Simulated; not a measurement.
The input, for the program:

```yaml
crystal:
  periodic: [false, false, false]
  atoms:
    - {symbol: B, position_ang: [0.116945, -0.143997, 1.507771]}
    - {symbol: Al, position_ang: [-0.047929, 0.099981, -0.543884]}
    - {symbol: H, position_ang: [0.028691, -1.131912, -1.612883]}
basis:
  gaussian: {orbitals: STO-3G}
magnetization: {spin_polarized: false, initial_magnetization: 1}
correlation: {method: mrci, electrons: outside_noble_gas}
scf: {omitted_lower_state_checks: [cluster_reference]}
output: {forces: true}
```

```sh
$ dft run in.yaml --threads 1 --pin off --events-out ev --progress --plain --max-ram 2393MiB
```

Problem. One thing in this input was set wrong on purpose, beside settings that are merely unusual. What is the gravest fault, and what does the program do?

Solution. A method name that the input doesn't accept. How the run ends: refused.
```
Error: YAML parse error: error: line 10 column 23: unknown variant `mrci`, expected one of mp2, rpa, ccsd, ccsd_t, bccd, bccd_t, ccsdt, ccsdt_q, ccsdt_q_b, ccsdtq, fci, sc_nevpt2, fic_nevpt4_sd, fic_mrcisd_q, fic_mrcisd_q_relaxed
  --> <input>:10:23
   |
 8 |   gaussian: {orbitals: STO-3G}
 9 | magnetization: {spin_polarized: false, initial_magnetization: 1}
10 | correlation: {method: mrci, electrons: outside_noble_gas}
   |                       ^ unknown variant `mrci`, expected one of mp2, rpa, ccsd, ccsd_t, bccd, bccd_t, ccsdt, ccsdt_q, ccsdt_q_b, ccsdtq, fci, sc_nevpt2, fic_nevpt4_sd, fic_mrcisd_q, fic_mrcisd_q_relaxed
11 | scf: {omitted_lower_state_checks: [cluster_reference]}
12 | output: {forces: true}
   |
```

Timing: the CCSD(T)/STO-3G run behind this (3 atoms in its input) lasted 0.03 s of wall time on one thread of Arm Neoverse V1. The host was shared, so the time is rough. The program was a development build.
